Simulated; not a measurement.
The same path of C3H4ClN (9 atoms, charge 0, multiplicity 1) was run twice with different band settings. Lost on the way: C5–H8. Made: N3–H8.

The calculation used an electronic-structure code, UKS r2SCAN-D4/STO-3G.

Relaxed end points:

```xyz
9
Properties=species:S:1:pos:R:3
Cl -1.123 -2.482 -0.820
C -0.221 -0.986 -0.425
N 1.018 -0.669 -0.819
C 0.826 0.675 -0.008
C -0.623 0.228 0.413
H 0.875 1.555 -0.673
H 1.556 0.755 0.816
H -1.449 0.838 0.010
H -0.771 0.038 1.489
```

```xyz
9
Properties=species:S:1:pos:R:3
Cl -1.470 -2.312 -0.605
C -0.520 -0.870 -0.164
N 0.496 -0.215 -1.038
C 0.635 0.772 0.178
C -0.340 -0.126 0.952
H 0.271 1.789 -0.064
H 1.677 0.808 0.548
H -0.021 0.298 -1.823
H -0.640 -0.190 2.000
```

Common settings: spring 5.0 eV/Å²; optimiser quadratic models (default); start path through a guess of the saddle point; force threshold 0.05 eV/Å; iteration limit 60; end points relaxed.

| run | movable images | climbing image |
| --- | --- | --- |
| 1 | 5 | yes |
| 2 | 8 | no |

What does each run give, and how far can it be trusted?

Run 1: converged after 43 iterations, highest image 4.077 eV above the first end. The profile has 2 maxima (images 3, 5) with wells between them (image 4): this band takes more than one step, which may be the mechanism or a detour left from its start path. Neighbouring images differ by up to 3.2 eV, so the band resolves the path poorly. A vibrational analysis at the climbing image gives one clearly imaginary mode, 2192i cm⁻¹: a first-order saddle point.
Run 2: converged after 12 iterations, highest image 4.782 eV above the first end. Neighbouring images differ by up to 3.1 eV, so the band resolves the path poorly. No image climbed, so the highest image needn't sit at the top of the path.
Limits of this set-up: minimal basis.

Wall times: r2SCAN-D4/STO-3G relaxation (2 runs, 9 atoms), 17 to 23 s each; r2SCAN-D4/STO-3G vibrational analysis, 92 s; r2SCAN-D4/STO-3G path search (2 runs, 9 atoms), 4 to 8.8 min each. They ran on one thread (processor not recorded). Launch command: `dft run input.yaml --threads 1 --pin off --max-ram 2048MiB --backend cpu --events-out ev --progress --plain --runs-dir out`. This isn't a like-for-like benchmark. The program was a development build.
